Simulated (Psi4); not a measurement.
# SiH3S (SMILES [SiH2]S) at USVWN5/def2-TZVP

What is the energy change on altering one bond length of SiH3S at USVWN5/def2-TZVP? 

Program for the calculation: Psi4 1.11.

4 further runs of the same task are left out: 2 that didn't finish, 2 set aside as unsound or not needed.

**1. Starting point**

SiH3S: 5 atoms, total charge 0, spin state doublet. SMILES: `[SiH2]S`. The shape is that of a PBE0-D4/def2-TZVP optimisation. This is one conformer, not always the lowest.

Bond lengths: Si1–S2 2.132 Å, Si1–H3 1.492 Å, Si1–H4 1.488 Å, S2–H5 1.344 Å. Angles: Si1–S2–H5 94.7°, S2–Si1–H3 111.4°, S2–Si1–H4 105.0°, H3–Si1–H4 110.5°.

**2. A single-point energy at USVWN5/def2-TZVP**

h3ssi.xyz

```xyz
5
H3SSi
Si    -0.096300    -0.694000    -0.309300
S      0.273100     1.406000    -0.294500
H     -0.094500    -1.256800     1.073000
H     -1.440300    -0.843200    -0.929900
H      1.407800     1.314300     0.419300
```

h3ssi.py

```python
import psi4

psi4.set_memory('1600 MB')
psi4.set_num_threads(1)
psi4.set_output_file('run.log', False)

with open('h3ssi.xyz') as f:
    atoms = ''.join(f.readlines()[2:])
molecule = psi4.geometry('0 2\n' + atoms + 'symmetry c1\nno_reorient\nno_com')

psi4.set_options({
    'basis': 'def2-TZVP',
    'reference': 'uks',
    'puream': True,
    'e_convergence': 1e-09,
    'd_convergence': 1e-08,
    'scf_type': 'pk',
    'dft_radial_points': 99,
    'dft_spherical_points': 590,
    'maxiter': 200,
})

E, wfn = psi4.energy("scf", dft_functional={"name": "SVWN5", "x_functionals": {"LDA_X": {}}, "c_functionals": {"LDA_C_VWN": {}}}, return_wfn=True)
print(f'total energy {E:.8f} hartree = {E * 27.211386:.5f} eV')
for k, v in sorted(psi4.core.scalar_variables().items()):
    print(f'{k:45s} {v:18.10f}')
```

Launch:

```sh
$ python h3ssi.py
```

run.log:

```text
[...]
  Running in c1 symmetry.
[...]
  Nuclear repulsion =   80.927895414172028
[...]
  Multiplicity = 2
[...]
  Nalpha       = 17
  Nbeta        = 16
[...]
    Number of basis functions: 92
[...]
   @UKS iter   1:  -686.80248516481788   -1.17873e-01   6.29280e-03 ADIIS/DIIS
[...]
   @UKS iter  13:  -686.92873193545552   -9.09495e-13   1.50957e-09 DIIS
[...]
   @S^2 Observed:                7.513039884E-01
[...]
    Orbital Energies [Eh]
    ---------------------
    Alpha Occupied:
       1A    -87.719319     2A    -65.133538     3A     -7.648576
       4A     -5.703204     5A     -5.700121     6A     -5.695960
       7A     -5.039396     8A     -3.481666     9A     -3.479378
      10A     -3.477317    11A     -0.684173    12A     -0.481090
      13A     -0.386349    14A     -0.323097    15A     -0.313774
      16A     -0.264616    17A     -0.179416
    Alpha Virtual:
      18A     -0.037620    19A     -0.028960    20A      0.002772
      21A      0.018263    22A      0.108364    23A      0.114344
      24A      0.126676    25A      0.130601    26A      0.136569
[...]
  @UKS Final Energy:  -686.92873193545552
   => Energetics <=
    Nuclear Repulsion Energy =             80.9278954141720277
    One-Electron Energy =               -1113.9395163556328043
    Two-Electron Energy =                 391.1627296143608419
    DFT Exchange-Correlation Energy =     -45.0798406083556173
    Empirical Dispersion Energy =           0.0000000000000000
    VV10 Nonlocal Energy =                  0.0000000000000000
    Total Energy =                       -686.9287319354555166
[...]
 Multipole Moments:
 ------------------------------------------------------------------------------------
     Multipole            Electronic (a.u.)      Nuclear  (a.u.)        Total (a.u.)
 ------------------------------------------------------------------------------------
 L = 1.  Multiply by 2.5417464519 to convert [e a0] to [Debye]
 Dipole X            :         -5.2276774            5.4696233            0.2419459
 Dipole Y            :        -22.7881760           22.6659421           -0.1222339
 Dipole Z            :         16.2341175          -16.0244996            0.2096179
 Magnitude           :                                                    0.3426640
[...]
```

On the terminal:

```text
Memory set to   1.490 GiB by Python driver.
  Threads set to 1 by Python driver.
total energy -686.92873194 hartree = -18692.28288 eV
CURRENT ENERGY                                   -686.9287319355
CURRENT REFERENCE ENERGY                         -686.9287319355
DD SOLVATION ENERGY                                 0.0000000000
DFT FUNCTIONAL TOTAL ENERGY                      -686.9287319355
DFT TOTAL ENERGY                                 -686.9287319355
DFT VV10 ENERGY                                     0.0000000000
DFT XC ENERGY                                     -45.0798406084
GRID ELECTRONS ALPHA                               17.0000000426
GRID ELECTRONS BETA                                16.0000000408
GRID ELECTRONS TOTAL                               33.0000000835
NUCLEAR REPULSION ENERGY                           80.9278954142
ONE-ELECTRON ENERGY                             -1113.9395163556
PCM POLARIZATION ENERGY                             0.0000000000
PE ENERGY                                           0.0000000000
SCF ITERATION ENERGY                             -686.9287319355
SCF ITERATIONS                                     13.0000000000
SCF TOTAL ENERGY                                 -686.9287319355
TWO-ELECTRON ENERGY                               391.1627296144
XC GRID RADIAL POINTS                              99.0000000000
XC GRID SPHERICAL POINTS                          590.0000000000
XC GRID TOTAL POINTS                           278893.0000000000
```

It took 19 s on 1 thread of Intel Xeon Platinum 8259CL at 2.50GHz (Skylake/Cascade Lake), shared host; peak memory 0.53 GiB.

**3. The distorted shape at the same level**

calc.in

```
memory 1.6 GB

molecule {
  0 2
  Si    -0.391815    -2.373972    -0.321140
  S      0.273100     1.406000    -0.294500
  H     -0.390015    -2.936772     1.061160
  H     -1.735815    -2.523172    -0.941740
  H      1.407800     1.314300     0.419300
  symmetry c1
  no_reorient
  no_com
}

set basis def2-TZVP
set reference uks
set puream true
set e_convergence 1e-09
set d_convergence 1e-08
set scf_type pk
set dft_radial_points 99
set dft_spherical_points 590
set maxiter 200

energy('scf', dft_functional={"name": "SVWN5", "x_functionals": {"LDA_X": {}}, "c_functionals": {"LDA_C_VWN": {}}})
print_variables()
```

Launch:

```sh
$ psi4 -n 1 calc.in calc.out
```

calc.out:

```text
[...]
  Running in c1 symmetry.
[...]
  Nuclear repulsion =   53.077399559854300
[...]
  Multiplicity = 2
[...]
  Nalpha       = 17
  Nbeta        = 16
[...]
    Number of basis functions: 92
[...]
   @UKS iter   1:  -686.55471640927078   -2.61512e-01   7.40388e-03 DIIS/ADIIS
[...]
   @UKS iter  23:  -686.80463586563928   -2.23963e-11   3.49977e-09 DIIS
[...]
   @S^2 Observed:                7.756106407E-01
[...]
    Orbital Energies [Eh]
    ---------------------
    Alpha Occupied:
       1A    -87.704244     2A    -65.176717     3A     -7.629926
       4A     -5.686605     5A     -5.683174     6A     -5.675764
       7A     -5.078758     8A     -3.525754     9A     -3.515679
      10A     -3.515491    11A     -0.633108    12A     -0.499077
      13A     -0.349287    14A     -0.342888    15A     -0.247917
      16A     -0.225478    17A     -0.216673
    Alpha Virtual:
      18A     -0.172753    19A     -0.012535    20A     -0.006621
      21A      0.006707    22A      0.094452    23A      0.113529
      24A      0.125010    25A      0.132168    26A      0.136498
[...]
  @UKS Final Energy:  -686.80463586563928
   => Energetics <=
    Nuclear Repulsion Energy =             53.0773995598542996
    One-Electron Energy =               -1058.1731629858454653
    Two-Electron Energy =                 363.2215254544673826
    DFT Exchange-Correlation Energy =     -44.9303978941154227
    Empirical Dispersion Energy =           0.0000000000000000
    VV10 Nonlocal Energy =                  0.0000000000000000
    Total Energy =                       -686.8046358656392840
[...]
 Multipole Moments:
 ------------------------------------------------------------------------------------
     Multipole            Electronic (a.u.)      Nuclear  (a.u.)        Total (a.u.)
 ------------------------------------------------------------------------------------
 L = 1.  Multiply by 2.5417464519 to convert [e a0] to [Debye]
 Dipole X            :          3.3875058           -3.4654554           -0.0779496
 Dipole Y            :         26.8743512          -28.1290496           -1.2546984
 Dipole Z            :         16.6223910          -16.3824893            0.2399016
 Magnitude           :                                                    1.2798035
[...]
```

It took 24 s on 1 thread of Intel Xeon Platinum 8259CL at 2.50GHz (Skylake/Cascade Lake), shared host; peak memory 0.5 GiB.

**4. Outcome**

Level: USVWN5/def2-TZVP.

```
                                                          quantity          value
                                         first shape: total energy  -686.92873 Eh
                                        first shape: dipole moment         0.87 D
                   first shape: HOMO energy (highest over α and β)       -4.88 eV
                    first shape: LUMO energy (lowest over α and β)       -3.82 eV
                                                 first shape: ⟨S²⟩          0.751
                                     distorted shape: total energy  -686.80464 Eh
                                    distorted shape: dipole moment         3.25 D
               distorted shape: HOMO energy (highest over α and β)       -5.59 eV
                distorted shape: LUMO energy (lowest over α and β)       -5.41 eV
                                             distorted shape: ⟨S²⟩          0.776
energy change with the Si1–S2 bond stretched from 2.132 to 3.838 Å       3.377 eV
```

**Reading.** With the Si1–S2 bond stretched from 2.132 to 3.838 Å the energy rises by 3.38 eV (326 kJ/mol). The first shape isn't relaxed at this level, so the change isn't measured from a minimum.
